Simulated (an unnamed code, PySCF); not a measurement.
Species: B2O3 (charge 0, singlet). SMILES: O=BOB=O
Geometry from a B3LYP-D3(BJ)/def2-TZVP (unnamed code) optimisation:
```xyz
5

O     -2.3578    -0.3880    -0.4469
B     -1.2349     0.0007    -0.2404
O     -0.0192     0.4735    -0.0184
B      1.2301     0.1191     0.2357
O      2.3800    -0.1604     0.4682
```
Charge 0, spin multiplicity 1.


Wanted: enthalpy of formation at 298 K (from the atomisation energy, B3LYP-D3(BJ)/def2-TZVP harmonic zero-point and thermal terms from PySCF, and the atoms' enthalpies of formation in the G2/97 table, which holds older values for B and Si; no spin-orbit terms, and no core term in the frozen-core levels), in kcal/mol. Cores are frozen in the correlated levels unless marked. UHF or UKS for open shells. No spin-orbit coupling. No relativistic terms. The coupled-cluster limit lacks core correlation, which all-electron functionals hold. CBS(X,Y): correlation extrapolated as X^-3; Hartree-Fock from the larger set. The bracket is a focal-point correction in the basis named.

```json
[
 {"level": "HF-D4/def2-TZVPD", "program": "PySCF + dftd4", "enthalpy of formation at 298 K (kcal/mol)": "-8.8", "minus last row": "184.8"},
 {"level": "RPA@PBE/cc-pVTZ", "program": "unnamed code", "enthalpy of formation at 298 K (kcal/mol)": "-132.8", "minus last row": "60.8"},
 {"level": "RI-MP2/cc-pVQZ", "program": "unnamed code", "enthalpy of formation at 298 K (kcal/mol)": "-229.9", "minus last row": "-36.3"},
 {"level": "SCS-MP2/cc-pwCVTZ", "program": "unnamed code", "enthalpy of formation at 298 K (kcal/mol)": "-199.9", "minus last row": "-6.3"},
 {"level": "CCSD(T)/cc-pVTZ", "program": "unnamed code", "enthalpy of formation at 298 K (kcal/mol)": "-173.6", "minus last row": "20.0"},
 {"level": "RI-MP2/CBS(aug-cc-pVTZ,aug-cc-pVQZ)+[CCSD(T)-MP2]/aug-cc-pVDZ", "program": "unnamed code", "enthalpy of formation at 298 K (kcal/mol)": "-190.7", "minus last row": "2.9"},
 {"level": "RI-MP2/CBS(aug-cc-pVTZ,aug-cc-pVQZ)+[CCSD(T)-MP2]/aug-cc-pVTZ", "program": "unnamed code", "enthalpy of formation at 298 K (kcal/mol)": "-193.6", "minus last row": "0.0"}
]
```
